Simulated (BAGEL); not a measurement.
# C6H8 (SMILES C1=CCCC=C1): B3LYP/6-31G(d) (density fitting with cc-pvqz-jkfit, spherical functions)

Aim: the energy change on altering one bond length of C6H8 at B3LYP/6-31G* (density fitting with cc-pvqz-jkfit, spherical functions), from 2 runs. 

Program for the calculation: BAGEL 1.2.2.

3 further runs of the same task are left out: 3 set aside as unsound or not needed. Runs told in other sessions of the task aren't counted.

## (1) The system as given

The species is C6H8 (14 atoms), meant as a singlet with charge 0. SMILES: `C1=CCCC=C1`. Geometry: relaxed at PBE0-D4/def2-TZVP.

Bond lengths: C1–C2 1.335 Å, C2–C3 1.499 Å, C3–C4 1.524 Å, C4–C5 1.499 Å, C1–C6 1.457 Å, C5–C6 1.335 Å, C1–H7 1.085 Å, C2–H8 1.085 Å, C3–H9 1.093 Å, C3–H10 1.101 Å, C4–H11 1.093 Å, C4–H12 1.101 Å, C5–H13 1.085 Å, C6–H14 1.085 Å. Some angles: C1–C2–C3 120.2°, C2–C1–C6 120.5°, C2–C3–C4 111.5°, C3–C4–C5 111.5°, C4–C5–C6 120.2°, C1–C6–C5 120.5°, C1–C2–H8 120.7°, C3–C2–H8 119.1°, C2–C1–H7 120.6°, C6–C1–H7 118.9°.

## (2) A single-point energy at B3LYP/6-31G(d) (density fitting with cc-pvqz-jkfit, spherical functions)

job.json reads:

```json
{ "bagel": [

{
  "title": "molecule",
  "basis": "6-31gs.json",
  "df_basis": "cc-pvqz-jkfit",
  "angstrom": true,
  "geometry": [
    { "atom": "C", "xyz": [      -0.368800,      -1.509750,       0.053650 ] },
    { "atom": "C", "xyz": [       0.417410,      -0.957880,       0.981200 ] },
    { "atom": "C", "xyz": [       0.929420,       0.439410,       0.800870 ] },
    { "atom": "C", "xyz": [      -0.059100,       1.301560,       0.025840 ] },
    { "atom": "C", "xyz": [      -0.609540,       0.573900,      -1.163530 ] },
    { "atom": "C", "xyz": [      -0.762120,      -0.752170,      -1.127710 ] },
    { "atom": "H", "xyz": [      -0.705760,      -2.535870,       0.154260 ] },
    { "atom": "H", "xyz": [       0.744910,      -1.532050,       1.841590 ] },
    { "atom": "H", "xyz": [       1.155780,       0.899310,       1.765970 ] },
    { "atom": "H", "xyz": [       1.883990,       0.389860,       0.254650 ] },
    { "atom": "H", "xyz": [       0.413370,       2.239770,      -0.275330 ] },
    { "atom": "H", "xyz": [      -0.899610,       1.579070,       0.680470 ] },
    { "atom": "H", "xyz": [      -0.938120,       1.145490,      -2.025230 ] },
    { "atom": "H", "xyz": [      -1.201810,      -1.280690,      -1.966710 ] }
  ]
},

{ "title": "ks", "xc_func": "b3lyp" },

{ "title": "print", "file": "orbitals.molden", "orbitals": true }

]}
```

The basis set 6-31G* is read from a file made from the Basis Set Exchange's data (not shown).

The run is started by

```sh
$ BAGEL_NUM_THREADS=1 BAGEL job.json > job.out
```

The program printed:

```text
* using 1 threads per process

  ===============================================================
  ===============================================================

  *** Geometry ***

  { "atom" : "C", "xyz" : [     -0.696931,     -2.853014,      0.101384 ] },
  { "atom" : "C", "xyz" : [      0.788791,     -1.810131,      1.854199 ] },
  { "atom" : "C", "xyz" : [      1.756349,      0.830365,      1.513425 ] },
  { "atom" : "C", "xyz" : [     -0.111683,      2.459592,      0.048831 ] },
  { "atom" : "C", "xyz" : [     -1.151864,      1.084514,     -2.198753 ] },
  { "atom" : "C", "xyz" : [     -1.440198,     -1.421395,     -2.131063 ] },
  { "atom" : "H", "xyz" : [     -1.333693,     -4.792100,      0.291509 ] },
  { "atom" : "H", "xyz" : [      1.407676,     -2.895155,      3.480101 ] },
  { "atom" : "H", "xyz" : [      2.184108,      1.699450,      3.337200 ] },
  { "atom" : "H", "xyz" : [      3.560225,      0.736729,      0.481219 ] },
  { "atom" : "H", "xyz" : [      0.781156,      4.232552,     -0.520298 ] },
  { "atom" : "H", "xyz" : [     -1.700017,      2.984010,      1.285902 ] },
  { "atom" : "H", "xyz" : [     -1.772790,      2.164662,     -3.827130 ] },
  { "atom" : "H", "xyz" : [     -2.271092,     -2.420153,     -3.716543 ] },

  Number of auxiliary basis functions:     1044

  Since a DF basis is specified, we compute 2- and 3-index integrals:
    o Being stored without compression. Storage requirement is 0.084 GB

  Number of basis functions:      100
  Number of electrons      :       44

    * METHOD: MOLECULE                             1.55

  *** Kohn-Sham DFT ***

    * Removing 30907 points whose weight is below 1.00e-10
    * Grid points: 177777

  === Nuclear Repulsion ===
   220.2384355507

       - DIIS with orbital gradients will be used.

  === KS iteration (b3lyp / 6-31gs.json) ===
      0       -192.47033412          0.16199846           0.83
      1       -196.44473858          0.10841540           0.81
      2       -201.53603169          0.17765492           0.81
      3       -224.52060841          0.11090124           0.81
      4       -224.58720181          0.11164964           0.82
      5       -230.52928121          0.06665393           0.83
      6       -231.42120635          0.05706912           0.81
      7       -232.81767174          0.02937719           0.83
      8       -233.40277886          0.00396584           0.81
      9       -233.41329610          0.00070610           0.79
     10       -233.41366152          0.00013902           0.79
     11       -233.41366897          0.00009123           0.81
     12       -233.41367442          0.00001549           0.80
     13       -233.41367450          0.00001143           0.79
     14       -233.41367459          0.00000184           0.79
     15       -233.41367459          0.00000089           0.81
     16       -233.41367459          0.00000010           0.79
     17       -233.41367459          0.00000003           0.80
     18       -233.41367459          0.00000002           0.80
     19       -233.41367459          0.00000001           0.79
    * SCF iteration converged.

    * Permanent dipole moment:
           (   -0.059500,    -0.118641,    -0.056323) a.u.

    * METHOD: KS                                  17.72

    * METHOD: PRINT                                0.02

  ===============================================================
```

Wall time 20 s (1 thread of Arm Neoverse V1, shared host); peak memory 0.81 GiB.

## (3) The distorted shape

job.json reads:

```json
{ "bagel" : [

{
  "title" : "molecule",
  "basis" : "6-31gs.json",
  "df_basis" : "cc-pvqz-jkfit",
  "angstrom" : "true",
  "geometry" : [
    { "atom" : "C", "xyz" : [      -0.549888,      -1.877669,      -0.718429 ] },
    { "atom" : "C", "xyz" : [       0.236322,      -1.325799,       0.209121 ] },
    { "atom" : "C", "xyz" : [       0.748332,       0.071491,       0.028791 ] },
    { "atom" : "C", "xyz" : [      -0.240188,       0.933641,      -0.746239 ] },
    { "atom" : "C", "xyz" : [      -0.790628,       0.205981,      -1.935609 ] },
    { "atom" : "C", "xyz" : [      -0.943208,      -1.120089,      -1.899789 ] },
    { "atom" : "H", "xyz" : [      -0.886848,      -2.903789,      -0.617819 ] },
    { "atom" : "H", "xyz" : [       0.563822,      -1.899969,       1.069511 ] },
    { "atom" : "H", "xyz" : [       1.155780,       0.899310,       1.765970 ] },
    { "atom" : "H", "xyz" : [       1.702902,       0.021941,      -0.517429 ] },
    { "atom" : "H", "xyz" : [       0.232282,       1.871851,      -1.047409 ] },
    { "atom" : "H", "xyz" : [      -1.080698,       1.211151,      -0.091609 ] },
    { "atom" : "H", "xyz" : [      -1.119208,       0.777571,      -2.797309 ] },
    { "atom" : "H", "xyz" : [      -1.382898,      -1.648609,      -2.738789 ] }
  ]
},

{
  "title" : "ks",
  "xc_func" : "b3lyp"
},

{
  "title" : "print",
  "file" : "orbitals.molden",
  "orbitals" : "true"
}

]}
```

The basis set 6-31G* is read from a file made from the Basis Set Exchange's data (not shown).

The run is started by

```sh
$ BAGEL_NUM_THREADS=1 BAGEL job.json > job.out
```

The program printed:

```text
* using 1 threads per process

  ===============================================================
  ===============================================================

  *** Geometry ***

  { "atom" : "C", "xyz" : [     -1.039138,     -3.548280,     -1.357634 ] },
  { "atom" : "C", "xyz" : [      0.446584,     -2.505397,      0.395181 ] },
  { "atom" : "C", "xyz" : [      1.414143,      0.135098,      0.054407 ] },
  { "atom" : "C", "xyz" : [     -0.453890,      1.764326,     -1.410187 ] },
  { "atom" : "C", "xyz" : [     -1.494070,      0.389248,     -3.657771 ] },
  { "atom" : "C", "xyz" : [     -1.782405,     -2.116661,     -3.590081 ] },
  { "atom" : "H", "xyz" : [     -1.675900,     -5.487366,     -1.167509 ] },
  { "atom" : "H", "xyz" : [      1.065469,     -3.590421,      2.021083 ] },
  { "atom" : "H", "xyz" : [      2.184108,      1.699450,      3.337200 ] },
  { "atom" : "H", "xyz" : [      3.218018,      0.041462,     -0.977799 ] },
  { "atom" : "H", "xyz" : [      0.438949,      3.537286,     -1.979316 ] },
  { "atom" : "H", "xyz" : [     -2.042223,      2.288744,     -0.173116 ] },
  { "atom" : "H", "xyz" : [     -2.114997,      1.469396,     -5.286148 ] },
  { "atom" : "H", "xyz" : [     -2.613298,     -3.115419,     -5.175561 ] },

  Number of auxiliary basis functions:     1044

  Since a DF basis is specified, we compute 2- and 3-index integrals:
    o Being stored without compression. Storage requirement is 0.084 GB

  Number of basis functions:      100
  Number of electrons      :       44

    * METHOD: MOLECULE                             1.55

  *** Kohn-Sham DFT ***

    * Removing 29962 points whose weight is below 1.00e-10
    * Grid points: 178722

  === Nuclear Repulsion ===
   217.4553143202

       - DIIS with orbital gradients will be used.

  === KS iteration (b3lyp / 6-31gs.json) ===
      0       -192.22165802          0.16130956           0.86
      1       -194.90235067          0.10855282           0.83
      2       -195.27591312          0.17993530           0.82
      3       -217.14536423          0.13969172           0.84
      4       -218.34421329          0.12857793           0.85
      5       -228.57050123          0.07892297           0.84
      6       -229.96567933          0.06763321           0.80
      7       -227.42399044          0.07579485           0.82
      8       -232.48532160          0.03149038           0.82
      9       -233.19384575          0.01196486           0.82
     10       -233.23263642          0.00908593           0.85
     11       -233.28783360          0.00296666           0.84
     12       -233.29413885          0.00083359           0.87
     13       -233.29455308          0.00033734           0.87
     14       -233.29461615          0.00017393           0.87
     15       -233.29463966          0.00005922           0.88
     16       -233.29464165          0.00001816           0.87
     17       -233.29464186          0.00000446           0.89
     18       -233.29464185          0.00000623           0.87
     19       -233.29464188          0.00000080           0.86
     20       -233.29464188          0.00000024           0.86
     21       -233.29464188          0.00000014           0.86
     22       -233.29464188          0.00000004           0.81
     23       -233.29464188          0.00000003           0.81
     24       -233.29464188          0.00000002           0.82
     25       -233.29464188          0.00000000           0.82
    * SCF iteration converged.

    * Permanent dipole moment:
           (    0.175062,     0.146491,     0.458185) a.u.

    * METHOD: KS                                  23.54

    * METHOD: PRINT                                0.02

  ===============================================================
```

It took 26 s on 1 thread of Arm Neoverse V1, shared host; peak memory 0.82 GiB.

## (4) Outcome

Level: B3LYP/6-31G* (density fitting with cc-pvqz-jkfit, spherical functions).

```
                                                         quantity          value
                                        first shape: total energy  -233.41367 Eh
                                       first shape: dipole moment         0.37 D
                                         first shape: HOMO energy       -5.60 eV
                                         first shape: LUMO energy       -0.41 eV
                                       first shape: HOMO–LUMO gap        5.19 eV
                                    distorted shape: total energy  -233.29464 Eh
                                   distorted shape: dipole moment         1.30 D
                                     distorted shape: HOMO energy       -5.86 eV
                                     distorted shape: LUMO energy       -1.69 eV
                                   distorted shape: HOMO–LUMO gap        4.18 eV
energy change with the C3–H9 bond stretched from 1.093 to 1.967 Å       3.239 eV
```

**Reading.** With the C3–H9 bond stretched from 1.093 to 1.967 Å the energy rises by 3.24 eV (75 kcal/mol). The first shape isn't relaxed at this level, so the change isn't measured from a minimum. A restricted reference can't describe the breaking bond well at this length.
